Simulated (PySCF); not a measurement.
Ground-state electric properties of a mixed set of molecules.

All values: CAM-B3LYP/def2-SVPD (PySCF) at PBE0-D3(BJ)/def2-SVP geometries, gas phase, one conformer each. Core orbitals are frozen in the response; Δα² is half the sum of the squared differences of the principal polarisabilities. Atoms past krypton carry effective core potentials. The calculation is non-relativistic apart from the core potentials, for germanium too.

Task: Rank by polarisability anisotropy Δα, lowest first.
A. `[CH3:1][CH2:2][CH2:3][SH:4]` with C1–C2–C3–S4 -177°, C2–C3–S4–H -64°
B. `[CH2:1]=[CH:2][C@H:3]([F:4])[SiH3:5]` with C1–C2–C3–F4 -142°
C. `[H][Ge]([H])([H])[N]=C=S` (Ge(NCS)H3)
D. `[F:1][c:2]1[cH:3][cH:4][cH:5][c:6](/[CH:7]=[N:8]/[SiH3:9])[cH:10]1` with C5–C6–C7–N8 0°
E. `[CH2:1]=[CH:2][CH2:3][SiH2:4][F:5]` with C1–C2–C3–Si4 -97°, C2–C3–Si4–F5 -173°
F. `[CH3:1][CH2:2][C:3]([NH2:4])=[O:5]` with C1–C2–C3–N4 -171°

Result: F (2.43 Å³), A (2.82 Å³), E (3.09 Å³), B (3.52 Å³), C (8.99 Å³), D (13.54 Å³).

Task: Rank by dipole moment, lowest first.
A. `[CH2:1]=[C:2]([F:3])[CH:4]([F:5])[F:6]` with C1–C2–C4–F5 54°
B. `CC#Cc1ccn([SiH3])c1F`
C. `[CH3:1][CH2:2][CH2:3][CH2:4][CH2:5][O:6][CH:7]=[O:8]` with C1–C2–C3–C4 -179°, C2–C3–C4–C5 180°, C3–C4–C5–O6 -176°, C4–C5–O6–C7 -85°, C5–O6–C7–O8 -1°
D. `[H][In]([H])([H])(<-[O](C)C)<-[O](C)C` (In(OMe2)2H3)
E. `[CH3:1][CH2:2][C:3]([NH2:4])=[O:5]` with C1–C2–C3–N4 -171°
F. `[CH2:1]=[CH:2][C@H:3]([F:4])[SiH3:5]` with C1–C2–C3–F4 -142°

Result: D (0.75 D), A (0.90 D), B (1.48 D), F (1.76 D), C (2.03 D), E (3.86 D).

Task: Rank by vertical ionisation energy (ΔSCF), highest first.
A. `N(/[SiH3])=C\c1cc(F)ccc1`
B. `C=C(F)C(F)F`
C. `F/C=C\C(F)F`
D. `CC#Cc1ccn([SiH3])c1F`
E. `C[Si@@H]1C[C@@H]1F`
F. `C=C[C@H](F)[SiH3]`

Result: C (10.97 eV), B (10.78 eV), F (9.76 eV), A (9.15 eV), E (8.99 eV), D (7.76 eV).

All values together:

```tsv
SMILES	formula	μ (D)	HOMO (eV)	LUMO (eV)	α (Å³)	Δα (Å³)	electrons	α per electron (Å³)	ΔSCF removal energy (eV)
[H][Ge]([H])([H])[N]=C=S	CH3GeNS	3.67	-8.49	0.50	11.13	8.99	64	0.174	–
C=C(F)C(F)F	C3H3F3	0.90	-9.62	0.38	5.92	2.12	48	0.123	10.78
F/C=C\C(F)F	C3H3F3	2.34	-9.82	0.49	5.97	2.46	48	0.124	10.97
C[Si@@H]1C[C@@H]1F	C3H7FSi	1.97	-8.12	1.12	9.42	2.45	48	0.196	8.99
C=C[C@H](F)[SiH3]	C3H7FSi	1.76	-8.93	0.59	9.98	3.52	48	0.208	9.76
Fc1cccc(/C=N/[SiH3])c1	C7H8FNSi	0.30	-8.55	-0.89	18.15	13.54	80	0.227	9.15
CCCS	C3H8S	1.77	-8.16	0.98	9.02	2.82	42	0.215	9.23
[H][In]([H])([H])(<-[O](C)C)<-[O](C)C	C4H15InO2	0.75	-8.35	0.79	15.87	2.50	104	0.153	–
CCCCCOC=O	C6H12O2	2.03	-9.85	1.14	12.06	3.71	64	0.188	–
CCC(N)=O	C3H7NO	3.86	-8.90	1.13	7.36	2.43	40	0.184	9.82
C=CC[SiH2]F	C3H7FSi	1.63	-8.78	0.75	9.42	3.09	48	0.196	9.65
CC#Cc1ccn([SiH3])c1F	C7H8FNSi	1.48	-7.18	0.95	17.97	14.03	80	0.225	7.76
```

Conformers: `[CH2:1]=[C:2]([F:3])[CH:4]([F:5])[F:6]` with C1–C2–C4–F5 54°; `[F:1]/[CH:2]=[CH:3]\[CH:4]([F:5])[F:6]` with C2–C3–C4–F5 -121°; `[CH2:1]=[CH:2][C@H:3]([F:4])[SiH3:5]` with C1–C2–C3–F4 -142°; `[F:1][c:2]1[cH:3][cH:4][cH:5][c:6](/[CH:7]=[N:8]/[SiH3:9])[cH:10]1` with C5–C6–C7–N8 0°; `[CH3:1][CH2:2][CH2:3][SH:4]` with C1–C2–C3–S4 -177°, C2–C3–S4–H -64°; `[CH3:1][CH2:2][CH2:3][CH2:4][CH2:5][O:6][CH:7]=[O:8]` with C1–C2–C3–C4 -179°, C2–C3–C4–C5 180°, C3–C4–C5–O6 -176°, C4–C5–O6–C7 -85°, C5–O6–C7–O8 -1°; `[CH3:1][CH2:2][C:3]([NH2:4])=[O:5]` with C1–C2–C3–N4 -171°; `[CH2:1]=[CH:2][CH2:3][SiH2:4][F:5]` with C1–C2–C3–Si4 -97°, C2–C3–Si4–F5 -173°.

A dash marks a removal energy that wasn't run or isn't settled.

Task: By how much does the ΔSCF value exceed −ε(HOMO) over the species that have both?

Result: By 0.58 to 1.16 eV, 0.89 eV on average, over 9 species.

Timing: 12 timed runs behind this (TDDFT CAM-B3LYP/def2-SVPD; inputs of 7 to 22 atoms) took 12 s to 9.9 min of wall time each (median 50 s), on one thread of various AMD EPYC and Arm Neoverse processors (where recorded). Some hosts were shared, so the times are rough.
